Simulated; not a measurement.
Born–Oppenheimer molecular dynamics of CH3NOS (7 atoms, charge 0, multiplicity 1). It starts from a relaxed structure.

Computed with RKS PBE-D4/def2-SVP.

```yaml
ensemble: NVT, Langevin thermostat
time_step: 1 fs
steps_asked: 150
set_temperature: 1000 K
friction: 0.005 /fs
seed: 25888
```

Frames 2 fs apart, positions in Å, forces in eV/Å.

Velocities at 50 fs (Å/ps):

```
N -5.23 -0.14 -1.85
C -8.14 0.16 -0.01
O -4.33 5.30 -4.87
S 1.89 -0.55 -0.55
H 25.19 -18.35 -18.20
H 23.71 29.59 11.96
H -32.05 30.49 -30.11
```

```xyz
7
Properties=species:S:1:pos:R:3:forces:R:3 time_fs=50 energy_less_start_eV=0.318 T=474
N -0.556 0.906 -0.290 0.41 -1.14 0.84
C -0.087 -0.312 0.008 -0.13 -0.01 -0.79
O 1.229 -0.391 -0.248 0.84 -1.25 1.70
S -0.931 -1.640 0.491 -0.58 -0.40 0.51
H -1.510 1.034 -0.423 -2.37 0.36 -0.17
H 0.073 1.567 -0.635 1.39 1.59 -0.82
H 1.395 -1.210 0.344 0.44 0.85 -1.26
7
Properties=species:S:1:pos:R:3:forces:R:3 time_fs=52 energy_less_start_eV=0.388 T=407
N -0.565 0.904 -0.294 2.70 1.73 -0.35
C -0.102 -0.312 0.006 0.27 0.43 -1.06
O 1.221 -0.382 -0.256 -0.07 1.43 -0.16
S -0.928 -1.641 0.491 -0.76 -0.58 0.52
H -1.519 1.009 -0.460 -2.22 0.50 -0.24
H 0.138 1.647 -0.619 -1.40 -1.33 0.49
H 1.346 -1.155 0.268 1.49 -2.19 0.80
7
Properties=species:S:1:pos:R:3:forces:R:3 time_fs=54 energy_less_start_eV=0.417 T=398
N -0.570 0.905 -0.299 -0.70 2.87 -1.13
C -0.116 -0.310 0.001 0.76 0.42 -1.05
O 1.212 -0.369 -0.265 -0.03 0.90 0.15
S -0.925 -1.643 0.492 -0.86 -0.68 0.51
H -1.604 1.003 -0.505 1.54 0.15 0.45
H 0.151 1.689 -0.596 -1.97 -2.02 0.61
H 1.358 -1.177 0.218 1.26 -1.63 0.46
7
Properties=species:S:1:pos:R:3:forces:R:3 time_fs=56 energy_less_start_eV=0.322 T=506
N -0.576 0.915 -0.308 -3.24 1.05 -0.65
C -0.126 -0.309 -0.010 1.17 0.18 -0.84
O 1.203 -0.355 -0.275 0.83 -1.98 1.54
S -0.926 -1.645 0.492 -0.82 -0.62 0.43
H -1.639 1.004 -0.535 2.52 0.07 0.70
H 0.090 1.658 -0.566 -0.37 -0.34 -0.07
H 1.428 -1.258 0.187 -0.08 1.63 -1.10
7
Properties=species:S:1:pos:R:3:forces:R:3 time_fs=58 energy_less_start_eV=0.361 T=459
N -0.591 0.924 -0.318 -3.18 -2.70 0.92
C -0.134 -0.309 -0.022 1.27 0.15 -0.63
O 1.198 -0.346 -0.281 1.19 -2.32 1.36
S -0.928 -1.646 0.493 -0.77 -0.50 0.32
H -1.579 1.008 -0.533 -0.13 0.25 0.20
H 0.018 1.619 -0.539 2.45 2.77 -1.07
H 1.498 -1.283 0.116 -0.83 2.35 -1.08
7
Properties=species:S:1:pos:R:3:forces:R:3 time_fs=60 energy_less_start_eV=0.285 T=461
N -0.613 0.925 -0.326 3.21 -1.24 1.15
C -0.141 -0.312 -0.035 1.11 0.24 -0.48
O 1.194 -0.341 -0.283 0.71 -0.38 0.33
S -0.930 -1.646 0.495 -0.76 -0.45 0.22
H -1.524 1.030 -0.533 -4.43 0.56 -0.68
H 0.023 1.664 -0.542 0.70 0.60 -0.36
H 1.534 -1.230 0.015 -0.53 0.67 -0.18
7
Properties=species:S:1:pos:R:3:forces:R:3 time_fs=62 energy_less_start_eV=0.316 T=512
N -0.628 0.918 -0.332 1.07 1.82 -0.50
C -0.144 -0.318 -0.049 0.79 0.30 -0.35
O 1.188 -0.336 -0.283 -0.80 3.82 -0.95
S -0.935 -1.645 0.498 -0.75 -0.49 0.15
H -1.611 1.069 -0.553 -0.06 -0.16 0.32
H 0.050 1.733 -0.561 -1.31 -1.88 0.33
H 1.545 -1.155 -0.087 1.06 -3.42 1.00
7
Properties=species:S:1:pos:R:3:forces:R:3 time_fs=64 energy_less_start_eV=0.414 T=454
N -0.639 0.915 -0.339 -1.68 2.45 -1.12
C -0.146 -0.323 -0.066 0.43 0.23 -0.11
O 1.183 -0.325 -0.286 0.43 1.60 -0.52
S -0.939 -1.645 0.503 -0.63 -0.41 0.02
H -1.709 1.098 -0.565 2.91 -0.77 0.93
H 0.033 1.742 -0.572 -1.35 -2.00 0.35
H 1.581 -1.185 -0.160 -0.10 -1.10 0.46
7
Properties=species:S:1:pos:R:3:forces:R:3 time_fs=66 energy_less_start_eV=0.375 T=504
N -0.653 0.922 -0.348 -2.78 -0.10 -0.38
C -0.148 -0.326 -0.087 0.09 0.33 0.16
O 1.181 -0.308 -0.292 1.92 -1.61 -0.33
S -0.944 -1.645 0.509 -0.42 -0.21 -0.18
H -1.708 1.098 -0.554 2.43 -0.74 0.81
H -0.037 1.691 -0.575 0.46 0.17 -0.26
H 1.621 -1.255 -0.222 -1.69 2.17 0.20
7
Properties=species:S:1:pos:R:3:forces:R:3 time_fs=68 energy_less_start_eV=0.397 T=485
N -0.672 0.929 -0.360 -0.04 -3.78 1.14
C -0.148 -0.327 -0.105 -0.18 0.61 0.37
O 1.188 -0.294 -0.300 1.36 -1.57 -0.44
S -0.949 -1.645 0.514 -0.13 0.09 -0.41
H -1.629 1.073 -0.507 -1.99 -0.02 0.05
H -0.086 1.645 -0.581 2.44 2.67 -1.02
H 1.606 -1.245 -0.271 -1.46 2.00 0.30
7
Properties=species:S:1:pos:R:3:forces:R:3 time_fs=70 energy_less_start_eV=0.273 T=607
N -0.691 0.927 -0.371 4.39 -1.75 0.42
C -0.148 -0.326 -0.121 -0.29 0.82 0.56
O 1.199 -0.284 -0.311 -0.69 1.41 -0.44
S -0.956 -1.647 0.519 0.18 0.41 -0.61
H -1.629 1.045 -0.460 -3.77 0.39 -0.11
H -0.051 1.680 -0.621 -0.05 0.02 -0.18
H 1.543 -1.172 -0.290 0.22 -1.28 0.36
7
Properties=species:S:1:pos:R:3:forces:R:3 time_fs=72 energy_less_start_eV=0.361 T=505
N -0.698 0.922 -0.382 0.39 0.42 -0.54
C -0.147 -0.323 -0.134 -0.39 0.91 0.69
O 1.207 -0.269 -0.326 -1.79 3.16 -0.43
S -0.962 -1.648 0.523 0.45 0.66 -0.76
H -1.754 1.028 -0.418 1.79 -0.10 0.18
H -0.017 1.718 -0.677 -1.67 -1.63 0.46
H 1.496 -1.139 -0.291 1.21 -3.42 0.40
```

Of the whole run (150 fs, mean temperature of the second half 648 K): The mean temperature of the second half is 35 % below the set value. A run of 0.15 ps of so small a system gives no equilibrium averages.

The run took 2.9 min on 1 thread of Arm Neoverse V1 (shared host), peak memory 0.093 GiB.
